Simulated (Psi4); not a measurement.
# MP2/cc-pCVDZ (density fitting, density fitting for correlation, sweep point 2) run of HNO2 (nitrous acid)

Aim: the vertical electron affinity of HNO2 (nitrous acid) at MP2/cc-pCVDZ (density fitting, density fitting for correlation, sweep point 2), from 2 runs. 

The results are computed with Psi4 1.11.

## Step 1: The molecule

HNO2: 4 atoms, total charge 0, spin state singlet. As SMILES, `O=NO`. The coordinates come from a GFN2-xTB relaxation.

Bond lengths: O1–N2 1.181 Å, N2–O3 1.392 Å, O3–H4 0.968 Å. Angles: O1–N2–O3 113.7°, N2–O3–H4 106.9°.

## Step 2: A single-point energy at MP2/cc-pCVDZ (density fitting, density fitting for correlation, sweep point 2)

hno2.dat

```
memory 1600 mb

molecule geom {
  O      0.80256669     0.08634159     2.78037294
  N      0.60340845    -0.77747112     0.73185313
  O     -0.67514245     0.78595599    -0.95499199
  H     -0.73081378    -0.09482646    -2.55723408
  units au
  symmetry c1
}

set basis cc-pCVDZ
set reference rhf
set puream true
set scf_type df
set num_frozen_docc 0

result = energy("mp2")
print_variables()
```

On the command line:

```bash
$ psi4 -i hno2.dat -o hno2.out -n 1
```

hno2.out:

```text
Psi4 1.11 release

   => Loading Basis Set <=

    Name: CC-PCVDZ
    Role: ORBITAL
    Keyword: BASIS

         ---------------------------------------------------------
                                   SCF
                              RHF Reference
                        1 Threads,   1525 MiB Core
         ---------------------------------------------------------

  ==> Geometry <==

    Molecular point group: c1
    Full point group: C1

    Geometry (in Bohr), charge = 0, multiplicity = 1:

       Center              X                  Y                   Z               Mass
    ------------   -----------------  -----------------  -----------------  -----------------
         O            0.595097977156     0.023155947689     1.995964637904    15.994914619570
         N            0.395939737156    -0.840656762311    -0.052555172096    14.003074004430
         O           -0.882611162844     0.722770347689    -1.739400292096    15.994914619570
         H           -0.938282492844    -0.158012102311    -3.341642382096     1.007825032230

  Running in c1 symmetry.

  Rotational constants: A =      3.40970  B =      0.41447  C =      0.36955 [cm^-1]
  Rotational constants: A = 102220.17470  B =  12425.55882  C =  11078.84922 [MHz]
  Nuclear repulsion =   69.815417200840841

  Charge       = 0
  Multiplicity = 1
  Electrons    = 24
  Nalpha       = 12
  Nbeta        = 12

  ==> Algorithm <==

  SCF Algorithm Type is DF.
  DIIS enabled.
  MOM disabled.
  Fractional occupation disabled.
  Guess Type is SAD.
  Energy threshold   = 1.00e-08
  Density threshold  = 1.00e-08
  Integral threshold = 1.00e-12

  ==> Primary Basis <==

  Basis Set: CC-PCVDZ
    Blend: CC-PCVDZ
    Number of shells: 27
    Number of basis functions: 59
    Number of Cartesian functions: 62
    Spherical Harmonics?: true
    Max angular momentum: 2

   => Loading Basis Set <=

    Name: (CC-PCVDZ AUX)
    Role: JKFIT
    Keyword: DF_BASIS_SCF

  ==> Integral Setup <==

  DFHelper Memory: AOs need 0.007 GiB; user supplied 1.118 GiB.
  SCF_SUBTYPE=INCORE selected. In-core MEM_DF algorithm will be used.
  Using in-core AOs.

  ==> MemDFJK: Density-Fitted J/K Matrices <==

    J tasked:                   Yes
    K tasked:                   Yes
    wK tasked:                   No
    Memory [MiB]:              1144
    Algorithm:                 Core
    Schwarz Cutoff:           1E-12
    Mask sparsity (%):       2.3556
    Fitting Condition:        1E-10

   => Auxiliary Basis Set <=

  Basis Set: (CC-PCVDZ AUX)
    Blend: DEF2-UNIVERSAL-JKFIT
    Number of shells: 81
    Number of basis functions: 249
    Number of Cartesian functions: 299
    Spherical Harmonics?: true
    Max angular momentum: 4

  Minimum eigenvalue in the overlap matrix is 1.0063547611E-02.
  Reciprocal condition number of the overlap matrix is 2.7773072610E-03.
    Using symmetric orthogonalization.

  ==> Pre-Iterations <==

  SCF Guess: Superposition of Atomic Densities via on-the-fly atomic UHF (no occupation information).

   -------------------------
    Irrep   Nso     Nmo
   -------------------------
     A         59      59
   -------------------------
    Total      59      59
   -------------------------

  ==> Iterations <==

                           Total Energy        Delta E     RMS |[F,P]|

   @DF-RHF iter SAD:  -203.84752336370582   -2.03848e+02   0.00000e+00
   @DF-RHF iter   1:  -204.56476258243958   -7.17239e-01   8.19763e-03 ADIIS/DIIS
   @DF-RHF iter   2:  -204.61190578435776   -4.71432e-02   6.06581e-03 ADIIS/DIIS
   @DF-RHF iter   3:  -204.65437419705938   -4.24684e-02   8.97305e-04 ADIIS/DIIS
   @DF-RHF iter   4:  -204.65614832384986   -1.77413e-03   3.75799e-04 ADIIS/DIIS
   @DF-RHF iter   5:  -204.65653110476575   -3.82781e-04   1.59230e-04 ADIIS/DIIS
   @DF-RHF iter   6:  -204.65666496503275   -1.33860e-04   7.09074e-05 DIIS
   @DF-RHF iter   7:  -204.65670019812816   -3.52331e-05   2.01610e-05 DIIS
   @DF-RHF iter   8:  -204.65670226866968   -2.07054e-06   7.31606e-06 DIIS
   @DF-RHF iter   9:  -204.65670247429591   -2.05626e-07   2.16959e-06 DIIS
   @DF-RHF iter  10:  -204.65670249523308   -2.09372e-08   5.64733e-07 DIIS
   @DF-RHF iter  11:  -204.65670249682626   -1.59318e-09   1.49369e-07 DIIS
   @DF-RHF iter  12:  -204.65670249694423   -1.17979e-10   2.87549e-08 DIIS
   @DF-RHF iter  13:  -204.65670249694736   -3.12639e-12   6.12894e-09 DIIS
  Energy and wave function converged.

  ==> Post-Iterations <==

    Orbital Energies [Eh]
    ---------------------

    Doubly Occupied:

       1A    -20.652077     2A    -20.637684     3A    -15.784564
       4A     -1.596944     5A     -1.408467     6A     -0.947159
       7A     -0.783804     8A     -0.722967     9A     -0.677169
      10A     -0.613023    11A     -0.519130    12A     -0.448633

    Virtual:

      13A      0.106571    14A      0.174276    15A      0.365977
      16A      0.525898    17A      0.785320    18A      0.901830
      19A      0.931678    20A      0.936292    21A      1.017481
      22A      1.113744    23A      1.184535    24A      1.196714
      25A      1.230593    26A      1.238403    27A      1.344384
      28A      1.501030    29A      1.613248    30A      1.886568
      31A      1.894001    32A      1.948779    33A      1.954186
      34A      2.086347    35A      2.363574    36A      2.393946
      37A      2.709670    38A      2.901235    39A      2.959407
      40A      3.179584    41A      3.214531    42A      3.268878
      43A      3.498385    44A      3.611636    45A      3.688983
      46A      3.892669    47A      4.070076    48A     26.197519
      49A     30.309990    50A     30.448492    51A     30.900229
      52A     34.409215    53A     34.450610    54A     39.172122
      55A     39.180443    56A     39.205899    57A     39.320596
      58A     39.685550    59A     39.809309

    Final Occupation by Irrep:
              A
    DOCC [    12 ]
    NA   [    12 ]
    NB   [    12 ]

  @DF-RHF Final Energy:  -204.65670249694736

   => Energetics <=

    Nuclear Repulsion Energy =             69.8154172008408409
    One-Electron Energy =                -419.3609946757636635
    Two-Electron Energy =                 144.8888749779754619
    Total Energy =                       -204.6567024969473607

Computation Completed

Properties will be evaluated at   0.000000,   0.000000,   0.000000 [a0]

Properties computed using the SCF density matrix

 Multipole Moments:

 ------------------------------------------------------------------------------------
     Multipole            Electronic (a.u.)      Nuclear  (a.u.)        Total (a.u.)
 ------------------------------------------------------------------------------------

 L = 1.  Multiply by 2.5417464519 to convert [e a0] to [Debye]
 Dipole X            :          0.3769954           -0.4668098           -0.0898144
 Dipole Y            :         -0.3100213           -0.0751991           -0.3852204
 Dipole Z            :          0.7407106           -1.6570138           -0.9163033
 Magnitude           :                                                    0.9980346

 ------------------------------------------------------------------------------------

	total time  =          1 seconds =       0.02 minutes

  //>>>>>>>>>>>>>>>>>>>>>>>>>>>>>>>>>>>//
  //               DFMP2               //
  //<<<<<<<<<<<<<<<<<<<<<<<<<<<<<<<<<<<//

   => Loading Basis Set <=

    Name: (CC-PCVDZ AUX)
    Role: RIFIT
    Keyword: DF_BASIS_MP2

	 --------------------------------------------------------
	                          DF-MP2
	      2nd-Order Density-Fitted Moller-Plesset Theory
	              RMP2 Wavefunction,   1 Threads

	 --------------------------------------------------------

   => Auxiliary Basis Set <=

  Basis Set: (CC-PCVDZ AUX)
    Blend: DEF2-QZVPP-RI
    Number of shells: 115
    Number of basis functions: 479
    Number of Cartesian functions: 644
    Spherical Harmonics?: true
    Max angular momentum: 5

	 --------------------------------------------------------
	                 NBF =    59, NAUX =   479
	 --------------------------------------------------------
	   CLASS    FOCC     OCC    AOCC    AVIR     VIR    FVIR
	   PAIRS       0      12      12      47      47       0
	 --------------------------------------------------------

	-----------------------------------------------------------
	 ==================> DF-MP2 Energies <====================
	-----------------------------------------------------------
	 Reference Energy          =    -204.6567024969473607 [Eh]
	 Singles Energy            =      -0.0000000000000000 [Eh]
	 Same-Spin Energy          =      -0.1582538500725268 [Eh]
	 Opposite-Spin Energy      =      -0.5023175702579880 [Eh]
	 Correlation Energy        =      -0.6605714203305149 [Eh]
	 Total Energy              =    -205.3172739172778734 [Eh]
	-----------------------------------------------------------
	 ================> DF-SCS-MP2 Energies <==================
	-----------------------------------------------------------
	 SCS Same-Spin Scale       =       0.3333333333333333 [-]
	 SCS Opposite-Spin Scale   =       1.2000000000000000 [-]
	 SCS Same-Spin Energy      =      -0.0527512833575089 [Eh]
	 SCS Opposite-Spin Energy  =      -0.6027810843095855 [Eh]
	 SCS Correlation Energy    =      -0.6555323676670946 [Eh]
	 SCS Total Energy          =    -205.3122348646144530 [Eh]
	-----------------------------------------------------------

	total time  =          1 seconds =       0.02 minutes

  Variable Map:
  ----------------------------------------------------------------------------
  "CURRENT CORRELATION ENERGY"           =>      -0.660571420331
  "CURRENT ENERGY"                       =>    -205.317273917278
  "CURRENT REFERENCE ENERGY"             =>    -204.656702496947
  "CUSTOM SCS-MP2 CORRELATION ENERGY"    =>      -0.655532367667
  "CUSTOM SCS-MP2 TOTAL ENERGY"          =>    -205.312234864614
  "DD SOLVATION ENERGY"                  =>       0.000000000000
  "HF KINETIC ENERGY"                    =>     204.448605298105
  "HF POTENTIAL ENERGY"                  =>    -409.105307795052
  "HF TOTAL ENERGY"                      =>    -204.656702496947
  "HF VIRIAL RATIO"                      =>       2.001017846018
  "MP2 CORRELATION ENERGY"               =>      -0.660571420331
  "MP2 DOUBLES ENERGY"                   =>      -0.660571420331
  "MP2 OPPOSITE-SPIN CORRELATION ENERGY" =>      -0.502317570258
  "MP2 SAME-SPIN CORRELATION ENERGY"     =>      -0.158253850073
  "MP2 SINGLES ENERGY"                   =>      -0.000000000000
  "MP2 TOTAL ENERGY"                     =>    -205.317273917278
  "NUCLEAR REPULSION ENERGY"             =>      69.815417200841
  "ONE-ELECTRON ENERGY"                  =>    -419.360994675764
  "PCM POLARIZATION ENERGY"              =>       0.000000000000
  "PE ENERGY"                            =>       0.000000000000
  "SCF ITERATION ENERGY"                 =>    -204.656702496947
  "SCF ITERATIONS"                       =>      13.000000000000
  "SCF TOTAL ENERGY"                     =>    -204.656702496947
  "SCS-MP2 CORRELATION ENERGY"           =>      -0.655532367667
  "SCS-MP2 TOTAL ENERGY"                 =>    -205.312234864614
  "TWO-ELECTRON ENERGY"                  =>     144.888874977975

  Array Variable Map:
  ----------------------------------------------------------------------------
  "CURRENT DIPOLE"                       =>      -0.089814398104 ... -0.916303250465 1 by 3
  "SCF DIPOLE"                           =>      -0.089814398104 ... -0.916303250465 1 by 3
  "SCF TOTAL ENERGIES"                   =>    -203.847523363706 ... -204.656702496947 1 by 14

    Psi4 run time: 0:00:01.69
```

Wall time 3.3 s (1 thread of AMD EPYC 7R43 (Zen 3), shared host); peak memory 0.2 GiB.

(Part 1 of 2 ends here.)
